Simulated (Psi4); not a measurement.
# C2H3N (isocyanomethane) at B2PLYP/def2-SVPD (density fitting for correlation)

Aim: the energy change on altering one bond length of C2H3N (isocyanomethane) at B2PLYP/def2-SVPD (density fitting for correlation), from 2 runs. 

Program for the calculation: Psi4 1.11.

1 further run of the same task is left out (set aside as unsound or not needed).

### Step 1. The system as given

The species is C2H3N (6 atoms), meant as a singlet with charge 0. As SMILES, `[C-]#[N+]C`. Geometry: relaxed at PBE0-D4/def2-TZVP.

Bond lengths: C1–N2 1.164 Å, N2–C3 1.409 Å, C3–H4 1.091 Å, C3–H5 1.091 Å, C3–H6 1.091 Å. Angles: C1–N2–C3 180.0°, N2–C3–H4 109.9°, N2–C3–H5 109.9°, N2–C3–H6 109.9°, H4–C3–H5 109.1°, H4–C3–H6 109.1°, H5–C3–H6 109.1°.

### Step 2. The energy at B2PLYP/def2-SVPD (density fitting for correlation)

c2h3n.xyz reads:

```xyz
6
C2H3N
C      0.799440    -1.723200     0.884040
N      0.355210    -0.765800     0.392860
C     -0.182520     0.393390    -0.201820
H     -1.130780     0.156250    -0.686030
H      0.510850     0.783150    -0.948300
H     -0.352210     1.156210     0.559240
```

c2h3n.py reads:

```python
import psi4

psi4.set_memory(1600000000)
psi4.set_num_threads(1)
psi4.core.set_output_file('output.dat', False)

with open('c2h3n.xyz') as f:
    atoms = ''.join(f.readlines()[2:])
geom = psi4.geometry('0 1\n' + atoms + 'symmetry c1\nno_reorient\nno_com')

psi4.set_options({
    'basis': 'def2-SVPD',
    'reference': 'rks',
    'puream': True,
    'e_convergence': 1e-09,
    'd_convergence': 1e-08,
    'scf_type': 'pk',
    'dft_radial_points': 99,
    'dft_spherical_points': 590,
    'num_frozen_docc': 3,
})

e_tot = psi4.energy("b2plyp")
print('E =', round(e_tot, 9))
```

Started as:

```console
$ python c2h3n.py
```

output.dat:

```text
[...]
  Running in c1 symmetry.
[...]
  Nuclear repulsion =   60.351596915026491
[...]
  Multiplicity = 1
[...]
  Nalpha       = 11
  Nbeta        = 11
[...]
    Number of basis functions: 84
[...]
   @RKS iter   1:  -132.27300086675203   -5.97859e-01   4.35530e-03 ADIIS/DIIS
[...]
   @RKS iter  10:  -132.34586460757808   -2.47269e-12   2.25653e-09 DIIS
[...]
    Orbital Energies [Eh]
    ---------------------
    Doubly Occupied:
       1A    -14.885065     2A    -10.702986     3A    -10.664238
       4A     -1.084385     5A     -0.881261     6A     -0.638436
       7A     -0.553797     8A     -0.553794     9A     -0.402223
      10A     -0.402220    11A     -0.373231
[...]
  @RKS Final Energy:  -132.34586460757808
   => Energetics <=
    Nuclear Repulsion Energy =             60.3515969150264908
    One-Electron Energy =                -296.6471031362715394
    Two-Electron Energy =                 112.9291428392768353
    DFT Exchange-Correlation Energy =      -8.9795012256098872
    Empirical Dispersion Energy =           0.0000000000000000
    VV10 Nonlocal Energy =                  0.0000000000000000
    Total Energy =                       -132.3458646075780791
[...]
 Multipole Moments:
 ------------------------------------------------------------------------------------
     Multipole            Electronic (a.u.)      Nuclear  (a.u.)        Total (a.u.)
 ------------------------------------------------------------------------------------
 L = 1.  Multiply by 2.5417464519 to convert [e a0] to [Debye]
 Dipole X            :        -10.4248194            9.8565280           -0.5682914
 Dipole Y            :         22.4727794          -21.2477971            1.2249823
 Dipole Z            :        -11.5288550           10.9004127           -0.6284423
 Magnitude           :                                                    1.4894551
[...]
```

The script printed:

```text
E = -132.489798745
```

Wall time 6.9 s (1 thread of AMD EPYC 9R45 (Zen 5), shared host); peak memory 0.72 GiB.

### Step 3. The distorted shape, same level

c2h3n.xyz reads:

```xyz
6
C2H3N
C      1.083946    -1.652051     1.029317
N      0.639716    -0.694651     0.538137
C      0.101986     0.464539    -0.056543
H     -1.130780     0.156250    -0.686030
H      0.795356     0.854299    -0.803023
H     -0.067704     1.227359     0.704517
```

run_ase.py reads:

```python
import numpy as np
from ase.calculators.psi4 import Psi4
from ase.io import read

a = read('c2h3n.xyz')
calc = Psi4(atoms=a, method='b2plyp', basis='def2-SVPD', memory='1600MB', num_threads=1, charge=0, multiplicity=1, label='c2h3n')
calc.psi4.set_options({'puream': True, 'e_convergence': 1e-09, 'd_convergence': 1e-08, 'scf_type': 'pk', 'dft_radial_points': 99, 'dft_spherical_points': 590, 'num_frozen_docc': 3})
a.calc = calc

print(f'energy: {a.get_potential_energy():.6f} eV')
```

Started as:

```console
$ python run_ase.py
```

c2h3n.dat:

```text
[...]
  Running in c1 symmetry.
[...]
  Nuclear repulsion =   59.331634311072783
[...]
  Multiplicity = 1
[...]
  Nalpha       = 11
  Nbeta        = 11
[...]
    Number of basis functions: 84
[...]
   @RKS iter   1:  -132.22848723474317   -6.81883e-01   4.30371e-03 ADIIS/DIIS
[...]
   @RKS iter  11:  -132.30705806163337   -8.95284e-12   4.68883e-09 DIIS
[...]
    Orbital Energies [Eh]
    ---------------------
    Doubly Occupied:
       1A    -14.889392     2A    -10.730039     3A    -10.668243
       4A     -1.086995     5A     -0.872424     6A     -0.631303
       7A     -0.557173     8A     -0.512209     9A     -0.405410
      10A     -0.386875    11A     -0.376091
[...]
  @RKS Final Energy:  -132.30705806163337
   => Energetics <=
    Nuclear Repulsion Energy =             59.3316343110727829
    One-Electron Energy =                -294.6119765307232683
    Two-Electron Energy =                 111.9075902351173113
    DFT Exchange-Correlation Energy =      -8.9343060771001781
    Empirical Dispersion Energy =           0.0000000000000000
    VV10 Nonlocal Energy =                  0.0000000000000000
    Total Energy =                       -132.3070580616333700
[...]
 Multipole Moments:
 ------------------------------------------------------------------------------------
     Multipole            Electronic (a.u.)      Nuclear  (a.u.)        Total (a.u.)
 ------------------------------------------------------------------------------------
 L = 1.  Multiply by 2.5417464519 to convert [e a0] to [Debye]
 Dipole X            :          1.4450808           -1.9399539           -0.4948731
 Dipole Y            :         -2.3920440            3.5875119            1.1954680
 Dipole Z            :          1.4192126           -1.9983215           -0.5791089
 Magnitude           :                                                    1.4175366
[...]
```

The script printed:

```text
energy: -3604.232970 eV
```

Run time: 7.2 s. Hardware: 1 thread of AMD EPYC 9R45 (Zen 5), shared host; peak memory 0.72 GiB.

### Step 4. Summary of results

At B2PLYP/def2-SVPD (density fitting for correlation), 3 core orbitals frozen:

| quantity | value |
| --- | --- |
| first shape: total energy | -132.48980 Eh |
| first shape: HOMO energy (SCF part's orbitals) | -10.16 eV |
| first shape: LUMO energy (SCF part's orbitals) | 1.12 eV |
| first shape: HOMO–LUMO gap (SCF part's orbitals) | 11.28 eV |
| distorted shape: total energy | -132.45312 Eh |
| distorted shape: HOMO energy (SCF part's orbitals) | -10.23 eV |
| distorted shape: LUMO energy (SCF part's orbitals) | 0.68 eV |
| distorted shape: HOMO–LUMO gap (SCF part's orbitals) | 10.91 eV |
| energy change with the C3–H4 bond stretched from 1.091 to 1.418 Å | 0.998 eV |

With the C3–H4 bond stretched from 1.091 to 1.418 Å the energy rises by 1.00 eV (23.0 kcal/mol). The first shape isn't relaxed at this level, so the change isn't measured from a minimum.
